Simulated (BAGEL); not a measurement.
# RI-MP2/6-31G(d) (density fitting with cc-pvqz-jkfit, spherical functions) run of C2HCl2F (SMILES FC=C(Cl)Cl)

Aim: the energy change on altering one bond length of C2HCl2F at RI-MP2/6-31G* (density fitting with cc-pvqz-jkfit, spherical functions), from 2 runs. 

The calculation is run with BAGEL 1.2.2.

## Step 1: The molecule

C2HCl2F: 6 atoms, total charge 0, spin state singlet. SMILES: `FC=C(Cl)Cl`. The coordinates come from a PBE0-D4/def2-TZVP relaxation.

Bond lengths: F1–C2 1.325 Å, C2–C3 1.326 Å, C3–Cl4 1.703 Å, C3–Cl5 1.711 Å, C2–H6 1.082 Å. Angles: F1–C2–C3 121.8°, C2–C3–Cl4 122.7°, C2–C3–Cl5 120.2°, Cl4–C3–Cl5 117.2°, F1–C2–H6 114.8°, C3–C2–H6 123.4°.

## Step 2: A single-point energy at RI-MP2/6-31G(d) (density fitting with cc-pvqz-jkfit, spherical functions)

Contents of mp2.json:

```json
{ "bagel" : [

{
  "title" : "molecule",
  "basis" : "6-31gs.json",
  "df_basis" : "cc-pvqz-jkfit",
  "angstrom" : true,
  "geometry" : [
    { "atom" : "F", "xyz" : [       0.369860,      -1.453540,       1.016570 ] },
    { "atom" : "C", "xyz" : [       0.335170,      -0.183710,       0.639080 ] },
    { "atom" : "C", "xyz" : [      -0.249490,       0.193990,      -0.489960 ] },
    { "atom" : "Cl", "xyz" : [      -1.002700,      -0.907170,      -1.549080 ] },
    { "atom" : "Cl", "xyz" : [      -0.269610,       1.845290,      -0.936840 ] },
    { "atom" : "H", "xyz" : [       0.816790,       0.505150,       1.320220 ] }
  ]
},

{
  "title" : "hf"
},

{
  "title" : "mp2",
  "ncore" : 13
}

]}
```

The basis set 6-31G* is read from a file made from the Basis Set Exchange's data (not shown).

Command:

```
$ BAGEL_NUM_THREADS=1 BAGEL mp2.json > mp2.out
```

Log:

```text
* using 1 threads per process

  ===============================================================
  ===============================================================

  *** Geometry ***

  { "atom" : "F", "xyz" : [      0.698934,     -2.746793,      1.921039 ] },
  { "atom" : "C", "xyz" : [      0.633380,     -0.347162,      1.207686 ] },
  { "atom" : "C", "xyz" : [     -0.471468,      0.366588,     -0.925890 ] },
  { "atom" : "Cl", "xyz" : [     -1.894828,     -1.714303,     -2.927337 ] },
  { "atom" : "Cl", "xyz" : [     -0.509489,      3.487093,     -1.770371 ] },
  { "atom" : "H", "xyz" : [      1.543509,      0.954595,      2.494854 ] },

  Number of auxiliary basis functions:      665

  Since a DF basis is specified, we compute 2- and 3-index integrals:
    o Being stored without compression. Storage requirement is 0.034 GB

  Number of basis functions:       80
  Number of electrons      :       56

    * METHOD: MOLECULE                             0.46

  *** RHF ***

  === Nuclear Repulsion ===
   265.2574916625

      * DIIS with orbital gradients will be used.

  === RHF iteration (6-31gs.json) ===
      0      -1094.54638988          0.01446044           0.14
      1      -1094.62270506          0.00918105           0.14
      2      -1094.65946687          0.00156780           0.14
      3      -1094.66143210          0.00039177           0.13
      4      -1094.66153338          0.00013915           0.13
      5      -1094.66155624          0.00004981           0.14
      6      -1094.66155870          0.00000890           0.14
      7      -1094.66155881          0.00000363           0.14
      8      -1094.66155882          0.00000121           0.14
      9      -1094.66155882          0.00000064           0.13
     10      -1094.66155882          0.00000017           0.13
     11      -1094.66155882          0.00000006           0.14
     12      -1094.66155882          0.00000002           0.14
     13      -1094.66155882          0.00000001           0.14
    * SCF iteration converged.

    * Permanent dipole moment:
           (   -0.280254,    -0.352658,    -0.408367) a.u.

    * METHOD: HF                                   2.13

  *** RHF ***

  === Nuclear Repulsion ===
   265.2574916625

      * DIIS with orbital gradients will be used.

  === RHF iteration (6-31gs.json) ===
      0      -1094.66155882          0.00000000           0.13
    * SCF iteration converged.

    * Permanent dipole moment:
           (   -0.280254,    -0.352658,    -0.408367) a.u.

  === DF-MP2 calculation ===

    * freezing 13 orbitals
    * 3-index integral transformation done
    * assembly done

      MP2 correlation energy:   -0.6768905274      0.07

      MP2 total energy:       -1095.3384493519

    * METHOD: MP2                                  0.35

  ===============================================================
```

It took 3.3 s on 1 thread of Arm Neoverse V2, shared host; peak memory 0.14 GiB.

## Step 3: The distorted shape

Contents of input.json:

```json
{ "bagel" : [

{
  "title" : "molecule",
  "basis" : "6-31gs.json",
  "df_basis" : "cc-pvqz-jkfit",
  "angstrom" : true,
  "geometry" : [
    { "atom" : "F", "xyz" : [    0.385956,   -2.774607,    1.374081 ] },
    { "atom" : "C", "xyz" : [    0.351266,   -1.504777,    0.996591 ] },
    { "atom" : "C", "xyz" : [   -0.233394,   -1.127077,   -0.132449 ] },
    { "atom" : "Cl", "xyz" : [   -0.986604,   -2.228237,   -1.191569 ] },
    { "atom" : "Cl", "xyz" : [   -0.269610,    1.845290,   -0.936840 ] },
    { "atom" : "H", "xyz" : [    0.832886,   -0.815917,    1.677731 ] }
  ]
},
{
  "title" : "hf",
  "charge" : 0
},
{
  "title" : "mp2",
  "charge" : 0,
  "ncore" : 13
}

]}
```

The basis set 6-31G* is read from a file made from the Basis Set Exchange's data (not shown).

Command:

```
$ BAGEL_NUM_THREADS=1 BAGEL input.json > input.out
```

Log:

```text
* using 1 threads per process

  ===============================================================
  ===============================================================

  *** Geometry ***

  { "atom" : "F", "xyz" : [      0.729351,     -5.243247,      2.596637 ] },
  { "atom" : "C", "xyz" : [      0.663797,     -2.843616,      1.883284 ] },
  { "atom" : "C", "xyz" : [     -0.441051,     -2.129867,     -0.250292 ] },
  { "atom" : "Cl", "xyz" : [     -1.864411,     -4.210758,     -2.251739 ] },
  { "atom" : "Cl", "xyz" : [     -0.509489,      3.487093,     -1.770371 ] },
  { "atom" : "H", "xyz" : [      1.573926,     -1.541860,      3.170452 ] },

  Number of auxiliary basis functions:      665

  Since a DF basis is specified, we compute 2- and 3-index integrals:
    o Being stored without compression. Storage requirement is 0.034 GB

  Number of basis functions:       80
  Number of electrons      :       56

    * METHOD: MOLECULE                             0.45

  *** RHF ***

  === Nuclear Repulsion ===
   222.8401228135

      * DIIS with orbital gradients will be used.

  === RHF iteration (6-31gs.json) ===
      0      -1094.25139440          0.01700801           0.14
      1      -1094.19075892          0.02090079           0.13
      2      -1094.46846444          0.00336205           0.13
      3      -1094.47691623          0.00144832           0.13
      4      -1094.47870708          0.00034152           0.13
      5      -1094.47896304          0.00013379           0.13
      6      -1094.47899623          0.00004151           0.13
      7      -1094.47899996          0.00001653           0.13
      8      -1094.47900062          0.00000659           0.13
      9      -1094.47900079          0.00000381           0.13
     10      -1094.47900088          0.00000251           0.14
     11      -1094.47900091          0.00000180           0.14
     12      -1094.47900094          0.00000086           0.14
     13      -1094.47900094          0.00000037           0.14
     14      -1094.47900094          0.00000014           0.14
     15      -1094.47900094          0.00000006           0.13
     16      -1094.47900094          0.00000002           0.13
     17      -1094.47900094          0.00000001           0.13
     18      -1094.47900094          0.00000001           0.14
    * SCF iteration converged.

    * Permanent dipole moment:
           (   -0.231619,     1.820103,    -0.863420) a.u.

    * METHOD: HF                                   2.75

  *** RHF ***

  === Nuclear Repulsion ===
   222.8401228135

      * DIIS with orbital gradients will be used.

  === RHF iteration (6-31gs.json) ===
      0      -1094.47900094          0.00000001           0.13
    * SCF iteration converged.

    * Permanent dipole moment:
           (   -0.231619,     1.820103,    -0.863420) a.u.

  === DF-MP2 calculation ===

    * freezing 13 orbitals
    * 3-index integral transformation done
    * assembly done

      MP2 correlation energy:   -0.7073403771      0.07

      MP2 total energy:       -1095.1863413194

    * METHOD: MP2                                  0.35

  ===============================================================
```

It took 3.9 s on 1 thread of Arm Neoverse V2, shared host; peak memory 0.14 GiB.

## Step 4: What came out

Level: RI-MP2/6-31G* (density fitting with cc-pvqz-jkfit, spherical functions), 13 core orbitals frozen.

| quantity | value |
| --- | --- |
| first shape: total energy | -1095.33845 Eh |
| first shape: correlation energy (13 core orbitals frozen) | -676.9 mEh |
| distorted shape: total energy | -1095.18634 Eh |
| distorted shape: correlation energy (13 core orbitals frozen) | -707.3 mEh |
| energy change with the C3–Cl5 bond stretched from 1.711 to 3.080 Å | 4.139 eV |

In words: One bond (distorted shape) is far stretched, which a spin-restricted single reference describes badly; perturbation theory on it can break down and give far too much correlation. With the C3–Cl5 bond stretched from 1.711 to 3.080 Å the energy rises by 4.14 eV (399 kJ/mol). The first shape isn't relaxed at this level, so the change isn't measured from a minimum. A restricted reference can't describe the breaking bond well at this length.
